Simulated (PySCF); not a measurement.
**[N2H5]+ (SMILES N[NH3+]): levels of theory compared**

We compute a comparison of 6 runs (MP2/STO-3G, CCSDT(Q)/STO-3G, CCSDT/STO-3G, QCISD(T)/STO-3G, CISD/STO-3G, FCI/STO-3G) of [N2H5]+. The job is set up through a Python script.

The results are computed with PySCF 2.14.0.

4 further runs of the same task are left out: 4 set aside as unsound or not needed.

## 1. Starting point

[N2H5]+: 7 atoms, total charge +1, spin state singlet. SMILES: `N[NH3+]`. The coordinates come from a GFN2-xTB relaxation.

Bond lengths: N1–N2 1.428 Å, N1–H3 1.016 Å, N1–H4 1.016 Å, N2–H5 1.036 Å, N2–H6 1.036 Å, N2–H7 1.042 Å. Angles: N1–N2–H5 108.0°, N1–N2–H6 108.0°, N1–N2–H7 116.6°, N2–N1–H3 112.3°, N2–N1–H4 112.3°, H5–N2–H6 106.9°, H5–N2–H7 108.4°, H6–N2–H7 108.4°, H3–N1–H4 109.8°.

## 2. A single-point energy at MP2/STO-3G (run 1)

Input file input.py:

```python
from pyscf import gto, mp

molecule = gto.M(
    atom=[
    ('N', (-0.438190, -0.751510, 0.037660)),
    ('N', (0.122150, 0.559720, -0.036280)),
    ('H', (-0.219510, -1.215240, 0.914850)),
    ('H', (-0.152390, -1.337080, -0.741980)),
    ('H', (-0.205920, 0.998530, -0.915880)),
    ('H', (-0.267800, 1.119300, 0.743960)),
    ('H', (1.161650, 0.626280, -0.002340)),
],
    basis='sto-3g',
    max_memory=1860,
    charge=1,
    verbose=4,
    spin=0,
)

calc0 = molecule.RHF()
calc0.conv_tol = 1e-10
calc0.kernel()
if not calc0.converged:
    calc0 = calc0.newton().run(calc0.mo_coeff, calc0.mo_occ)

pt = mp.MP2(calc0, frozen=2).run()
e_final = pt.e_tot
print('E(%s) = %.9f' % ('MP2', e_final))
```

The run is started by

```
$ OMP_NUM_THREADS=1 python input.py
```

Standard output:

```text
PySCF version 2.14.0

[INPUT] num. atoms = 7
[INPUT] num. electrons = 18
[INPUT] charge = 1
[INPUT] spin (= nelec alpha-beta = 2S) = 0
[INPUT] symmetry False subgroup None
[INPUT] Mole.unit = angstrom
[INPUT] Symbol           X                Y                Z      unit          X                Y                Z       unit  Magmom
[INPUT]  1 N     -0.438190000000  -0.751510000000   0.037660000000 AA   -0.828059090523  -1.420148079872   0.071167085851 Bohr   0.0
[INPUT]  2 N      0.122150000000   0.559720000000  -0.036280000000 AA    0.230830046116   1.057717506442  -0.068559263799 Bohr   0.0
[INPUT]  3 H     -0.219510000000  -1.215240000000   0.914850000000 AA   -0.414813781603  -2.296470775616   1.728815945058 Bohr   0.0
[INPUT]  4 H     -0.152390000000  -1.337080000000  -0.741980000000 AA   -0.287975364122  -2.526715006633  -1.402138989905 Bohr   0.0
[INPUT]  5 H     -0.205920000000   0.998530000000  -0.915880000000 AA   -0.389132403570   1.886948227162  -1.730762362967 Bohr   0.0
[INPUT]  6 H     -0.267800000000   1.119300000000   0.743960000000 AA   -0.506068656159   2.115170451226   1.405880647631 Bohr   0.0
[INPUT]  7 H      1.161650000000   0.626280000000  -0.002340000000 AA    2.195200352601   1.183497677293  -0.004421959131 Bohr   0.0

nuclear repulsion = 47.7391143659168
number of shells = 11
number of NR pGTOs = 45
number of NR cGTOs = 15
basis = sto-3g
ecp = {}

******** <class 'pyscf.scf.hf.RHF'> ********
method = RHF
initial guess = minao
damping factor = 0
level_shift factor = 0
DIIS = <class 'pyscf.scf.diis.CDIIS'>
diis_start_cycle = 1
diis_space = 8
diis_damp = 0
SCF conv_tol = 1e-10
SCF conv_tol_grad = None
SCF max_cycles = 50
direct_scf = True
direct_scf_tol = 1e-13
Set gradient conv threshold to 1e-05
Initial guess from minao.
init E= -110.577603772498
  HOMO = -0.216217806585673  LUMO = 0.37359239996111  gap/eV = 16.04955
cycle= 1 E= -110.116856123605  delta_E= 0.461  |g|= 0.334  |ddm|= 2.96
  HOMO = -0.599704815644407  LUMO = 0.182428209641159  gap/eV = 21.28292
cycle= 2 E= -110.149140958059  delta_E= -0.0323  |g|= 0.103  |ddm|= 0.505
  HOMO = -0.624698717193866  LUMO = 0.226452083280047  gap/eV = 23.16099
cycle= 3 E= -110.152307585471  delta_E= -0.00317  |g|= 0.018  |ddm|= 0.128
  HOMO = -0.631184643083721  LUMO = 0.228336393928181  gap/eV = 23.38876
cycle= 4 E= -110.152543351589  delta_E= -0.000236  |g|= 0.00247  |ddm|= 0.0573
  HOMO = -0.631097491403638  LUMO = 0.228506957873477  gap/eV = 23.39103
cycle= 5 E= -110.15254801223  delta_E= -4.66e-06  |g|= 0.000496  |ddm|= 0.00881
  HOMO = -0.631274128022739  LUMO = 0.228395224166886  gap/eV = 23.39279
cycle= 6 E= -110.152548232462  delta_E= -2.2e-07  |g|= 0.000156  |ddm|= 0.00176
  HOMO = -0.63120955976787  LUMO = 0.228429863634665  gap/eV = 23.39198
cycle= 7 E= -110.152548257317  delta_E= -2.49e-08  |g|= 3.46e-05  |ddm|= 0.000658
  HOMO = -0.631225060194025  LUMO = 0.22841610304545  gap/eV = 23.39203
cycle= 8 E= -110.15254825843  delta_E= -1.11e-09  |g|= 6.69e-06  |ddm|= 0.000137
  HOMO = -0.631225136071888  LUMO = 0.228417039341918  gap/eV = 23.39206
cycle= 9 E= -110.152548258465  delta_E= -3.51e-11  |g|= 6.62e-07  |ddm|= 2.38e-05
  HOMO = -0.631225094795019  LUMO = 0.22841686014508  gap/eV = 23.39205
Extra cycle  E= -110.152548258465  delta_E= -3.98e-13  |g|= 2.3e-07  |ddm|= 1.31e-06
converged SCF energy = -110.152548258465

******** <class 'pyscf.mp.mp2.RMP2'> ********
nocc = 7, nmo = 13
frozen orbitals 2
E(RMP2) = -110.256925354683  E_corr = -0.104377096217621
E(SCS-RMP2) = -110.268373769415  E_corr = -0.115825510949857
E_corr(same-spin) = -0.0108773128976415
E_corr(oppo-spin) = -0.09349978331998
E(MP2) = -110.256925355
```

It took 0.72 s on 1 thread of Arm Neoverse V1, shared host; peak memory 0.12 GiB.

## 3. The energy at CCSDT(Q)/STO-3G (run 2)

Input file start.xyz:

```xyz
7
H5N2
N     -0.438190    -0.751510     0.037660
N      0.122150     0.559720    -0.036280
H     -0.219510    -1.215240     0.914850
H     -0.152390    -1.337080    -0.741980
H     -0.205920     0.998530    -0.915880
H     -0.267800     1.119300     0.743960
H      1.161650     0.626280    -0.002340
```

Input file run.py:

```python
from pyscf import gto, scf, cc

mol = gto.M(
    atom='start.xyz',
    basis='sto-3g',
    spin=0,
    max_memory=1860,
    verbose=3,
    charge=1,
)

mf = scf.RHF(mol)
mf.conv_tol = 1e-10
mf.kernel()
if not mf.converged:
    mf = mf.newton().run(mf.mo_coeff, mf.mo_occ)

mycc = cc.CCSDT(mf, frozen=2)
mycc.kernel()
e_bracket, e_q = mycc.ccsdt_q()
e_final = mycc.e_tot + e_q
print(f'total energy: {e_final:.8f} hartree')
```

The run is started by

```
$ OMP_NUM_THREADS=1 python run.py
```

Standard output:

```text
converged SCF energy = -110.152548258465
_make_eris_incore_RCCSDT

WARN: A large `blksize` is being used, which may cause large memory consumption
      for storing contraction intermediates. If memory is sufficient, consider using
      `pyscf.cc.rccsdt_highm.RCCSDT` instead.

RCCSDT converged
E(RCCSDT) = -110.2903746764951   E_corr = -0.1378264180299101
E_corr(same-spin) = -0.00890070115598498
E_corr(oppo-spin) = -0.128925716873925
_make_eris_incore_RCCSDT
total energy: -110.29048414 hartree
```

It took 1.7 s on 1 thread of Arm Neoverse V1, shared host; peak memory 0.11 GiB.

Runs 3 to 5 aren't shown in full; the table further down has their settings and results.

## 4. The energy at FCI/STO-3G (run 6)

Input file run.py:

```python
from pyscf import gto, mcscf
from pyscf import fci

mol = gto.M(
    atom='''
N     -0.828059    -1.420148     0.071167
N      0.230830     1.057718    -0.068559
H     -0.414814    -2.296471     1.728816
H     -0.287975    -2.526715    -1.402139
H     -0.389132     1.886948    -1.730762
H     -0.506069     2.115170     1.405881
H      2.195200     1.183498    -0.004422
''',
    max_memory=1860,
    basis='sto-3g',
    verbose=4,
    unit='bohr',
    charge=1,
)

mf = mol.RHF()
mf.conv_tol = 1e-10
mf.kernel()
if not mf.converged:
    mf = mf.newton().run(mf.mo_coeff, mf.mo_occ)

cas = mcscf.CASCI(mf, mf.mo_coeff.shape[-1] - 2, (mol.nelec[0] - 2, mol.nelec[1] - 2))  # full CI above the frozen core
cas.fcisolver = fci.direct_spin0.FCI(mol)  # even spin states alone
cas.kernel()
print('<S^2> = %.4f' % cas.fcisolver.spin_square(cas.ci, cas.ncas, cas.nelecas)[0])
e_tot = cas.e_tot
print('E = %.10f Eh' % e_tot)
```

The run is started by

```
$ OMP_NUM_THREADS=1 python run.py
```

Standard output:

```text
PySCF version 2.14.0

[INPUT] num. atoms = 7
[INPUT] num. electrons = 18
[INPUT] charge = 1
[INPUT] spin (= nelec alpha-beta = 2S) = 0
[INPUT] symmetry False subgroup None
[INPUT] Mole.unit = bohr
[INPUT] Symbol           X                Y                Z      unit          X                Y                Z       unit  Magmom
[INPUT]  1 N     -0.438189952097  -0.751509957734   0.037659954570 AA   -0.828059000000  -1.420148000000   0.071167000000 Bohr   0.0
[INPUT]  2 N      0.122149975597   0.559720261180  -0.036279860403 AA    0.230830000000   1.057718000000  -0.068559000000 Bohr   0.0
[INPUT]  3 H     -0.219510115571  -1.215240118739   0.914850029074 AA   -0.414814000000  -2.296471000000   1.728816000000 Bohr   0.0
[INPUT]  4 H     -0.152389807315  -1.337079996490  -0.741980005342 AA   -0.287975000000  -2.526715000000  -1.402139000000 Bohr   0.0
[INPUT]  5 H     -0.205919786440   0.998529879791  -0.915879807926 AA   -0.389132000000   1.886948000000  -1.730762000000 Bohr   0.0
[INPUT]  6 H     -0.267800181953   1.119299761222   0.743960186465 AA   -0.506069000000   2.115170000000   1.405881000000 Bohr   0.0
[INPUT]  7 H      1.161649813412   0.626280170769  -0.002340021627 AA    2.195200000000   1.183498000000  -0.004422000000 Bohr   0.0

nuclear repulsion = 47.7391140797504
number of shells = 11
number of NR pGTOs = 45
number of NR cGTOs = 15
basis = sto-3g
ecp = {}

******** <class 'pyscf.scf.hf.RHF'> ********
method = RHF
initial guess = minao
damping factor = 0
level_shift factor = 0
DIIS = <class 'pyscf.scf.diis.CDIIS'>
diis_start_cycle = 1
diis_space = 8
diis_damp = 0
SCF conv_tol = 1e-10
SCF conv_tol_grad = None
SCF max_cycles = 50
direct_scf = True
direct_scf_tol = 1e-13
Set gradient conv threshold to 1e-05
[... 1 set-up line as earlier in the session ...]
init E= -110.577603953446
  HOMO = -0.216217799555201  LUMO = 0.373592280404224  gap/eV = 16.04955
cycle= 1 E= -110.11685611095  delta_E= 0.461  |g|= 0.334  |ddm|= 2.96
  HOMO = -0.599704783866432  LUMO = 0.182428334735185  gap/eV = 21.28293
cycle= 2 E= -110.149140953276  delta_E= -0.0323  |g|= 0.103  |ddm|= 0.505
  HOMO = -0.624698722240589  LUMO = 0.22645210394633  gap/eV = 23.16099
cycle= 3 E= -110.152307580388  delta_E= -0.00317  |g|= 0.018  |ddm|= 0.128
  HOMO = -0.631184644134944  LUMO = 0.228336379702238  gap/eV = 23.38876
cycle= 4 E= -110.152543346602  delta_E= -0.000236  |g|= 0.00247  |ddm|= 0.0573
  HOMO = -0.63109749561733  LUMO = 0.228506939548283  gap/eV = 23.39103
cycle= 5 E= -110.152548007248  delta_E= -4.66e-06  |g|= 0.000496  |ddm|= 0.00881
  HOMO = -0.631274131502659  LUMO = 0.228395206505039  gap/eV = 23.39279
cycle= 6 E= -110.152548227481  delta_E= -2.2e-07  |g|= 0.000156  |ddm|= 0.00176
  HOMO = -0.631209563267642  LUMO = 0.228429846451453  gap/eV = 23.39198
cycle= 7 E= -110.152548252335  delta_E= -2.49e-08  |g|= 3.46e-05  |ddm|= 0.000658
  HOMO = -0.631225063752209  LUMO = 0.228416085731934  gap/eV = 23.39203
cycle= 8 E= -110.152548253448  delta_E= -1.11e-09  |g|= 6.69e-06  |ddm|= 0.000137
  HOMO = -0.631225139624316  LUMO = 0.228417022032016  gap/eV = 23.39205
cycle= 9 E= -110.152548253483  delta_E= -3.52e-11  |g|= 6.62e-07  |ddm|= 2.38e-05
  HOMO = -0.631225098347639  LUMO = 0.228416842833372  gap/eV = 23.39205
Extra cycle  E= -110.152548253483  delta_E= -2.56e-13  |g|= 2.3e-07  |ddm|= 1.31e-06
converged SCF energy = -110.152548253483

******** <class 'pyscf.mcscf.casci.CASCI'> ********
CAS (7e+7e, 13o), ncore = 2, nvir = 0
natorb = False
canonicalization = True
sorting_mo_energy = False
******** <class 'pyscf.fci.direct_spin0.FCISolver'> ********
max. cycles = 100
conv_tol = 1e-10
davidson only = False
linear dependence = 1e-14
level shift = 0.001
max iter space = 12
nroots = 1
pspace_size = 400
spin = None
Density matrix diagonal elements [1.98773879 1.98421929 1.97712087 1.97684754 1.9699712  1.97461134
 1.98654312 0.02885884 0.02410006 0.02346384 0.02368556 0.02123815
 0.02160139]
CASCI converged
CASCI E = -110.290498006875  E(CI) = -52.9418417157385  S^2 = 0.0000000
<S^2> = 0.0000
E = -110.2904980069 Eh
```

Run time: 45 s. Hardware: 1 thread of Arm Neoverse V1, shared host; peak memory 0.76 GiB.

## 5. The series

```tsv
run	level	energy (Eh)	HOMO energy (eV)	LUMO energy (eV)	HOMO–LUMO gap (eV)	wall time
1	MP2/STO-3G	-110.256925	-17.18	6.22	23.39	0.72 s
2	CCSDT(Q)/STO-3G	-110.290484	-17.18	6.22	23.39	1.7 s
3	CCSDT/STO-3G	-110.290375	-17.18	6.22	23.39	1.1 s
4	QCISD(T)/STO-3G	-110.290191	-17.18	6.22	23.39	0.68 s
5	CISD/STO-3G	-110.282366	-17.18	6.22	23.39	0.76 s
6	FCI/STO-3G	-110.290498	-17.18	6.22	23.39	45 s
```

## 6. Outcome

```
                                          quantity          value
                               run 6: total energy  -110.29050 Eh
        run 6: HOMO energy (Hartree–Fock orbitals)      -17.18 eV
        run 6: LUMO energy (Hartree–Fock orbitals)        6.22 eV
      run 6: HOMO–LUMO gap (Hartree–Fock orbitals)       23.39 eV
run 6: correlation energy (2 core orbitals frozen)     -137.9 mEh
```

Against full CI in this basis: MP2 +33.6 mEh; CCSDT(Q) +0.0 mEh; CCSDT +0.1 mEh; QCISD(T) +0.3 mEh; CISD +8.1 mEh. In runs 1, 2, 3, 4, 5, 6 the basis is minimal, so the values are rough. All runs together took 50 s, the longest 45 s.
